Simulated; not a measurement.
in.yaml

```yaml
crystal:
  periodic: [false, false, false]
  atoms:
    - {symbol: C, position_ang: [0.000000, 0.000000, 1.687532]}
    - {symbol: Ga, position_ang: [0.000000, 0.000000, -0.263371]}
    - {symbol: H, position_ang: [0.000000, -1.404653, -0.945221]}
    - {symbol: H, position_ang: [0.000000, 1.404653, -0.945221]}
basis:
  gaussian: {orbitals: cc-pVTZ}
magnetization: {spin_polarized: false, initial_magnetization: 5}
correlation: {method: fic_mrcisd_q, electrons: outside_noble_gas, active_space: {window: {electrons: 9, orbitals: 10}, shells: [{species: C, l: s, shell: 2}, {species: C, l: p, shell: 2}, {species: Ga, l: s, shell: 4}, {species: Ga, l: p, shell: 4}, {species: H, l: s, shell: 1}]}}
```

```sh
$ dft run in.yaml --threads 2 --pin off --events-out ev --progress --plain --max-ram 15360MiB --backend cuda --devices 0, --max-vram 18GiB
```

The program prints:

```
1248 factors; integrals over basis functions are off by at most 2.5e-7 eV
mean field evaluation 1: about -53385.6747 eV, gradient 1.3e1 eV
mean field evaluation 2: about -53385.6794 eV, gradient 1.3e1 eV
mean field evaluation 4: about -53387.2697 eV, gradient 2.8e0 eV
mean field evaluation 8: about -53387.4026 eV, gradient 1.1e-1 eV
mean field evaluation 16: about -53387.4028 eV, gradient 8.4e-4 eV
mean field evaluation 32: about -53387.6553 eV, gradient 2.5e-5 eV
mean field evaluation 64: about -53387.6464 eV, gradient 4.6e-1 eV
mean field -53387.65529193 eV, -1961.9601445260 hartree, gradient 2.4e-6 eV, S^2 8.750000; 8 other end points of the search recorded, 0 dependent functions left out
reference -53387.65529193 eV, -1961.9601445260 hartree; 22, 17 occupied and 79, 84 virtual orbitals, 1248 factors
state -53389.07167010 eV, -1962.0121954635 hartree
contracted CI cycle   1: correlation 0.00000000 eV, 0.0000000000 hartree, residual 1.60e1 eV
contracted CI cycle   2: correlation -3.27732721 eV, -0.1204395536 hartree, residual 3.13e0 eV
contracted CI cycle   3: correlation -3.40603298 eV, -0.1251694033 hartree, residual 7.31e-1 eV
contracted CI cycle   4: correlation -3.41328034 eV, -0.1254357390 hartree, residual 1.80e-1 eV
contracted CI cycle   5: correlation -3.41373816 eV, -0.1254525634 hartree, residual 4.68e-2 eV
contracted CI cycle   6: correlation -3.41376713 eV, -0.1254536279 hartree, residual 1.23e-2 eV
contracted CI cycle   7: correlation -3.41376900 eV, -0.1254536970 hartree, residual 3.29e-3 eV
contracted CI cycle   8: correlation -3.41376914 eV, -0.1254537021 hartree, residual 9.09e-4 eV
state -53389.07167010 eV, -1962.0121954635 hartree; corrected -53392.72388367 eV, -1962.1464118367 hartree
Total energy: -53392.72388367 eV, -1962.1464118367 hartree
Checks for a lower state left out: starts, orbital_swaps
```

Ran on 2 threads of AMD EPYC 7R13 with a shared H100 80 GB, shared host: 6.5 s wall, 0.9 GiB peak host memory.
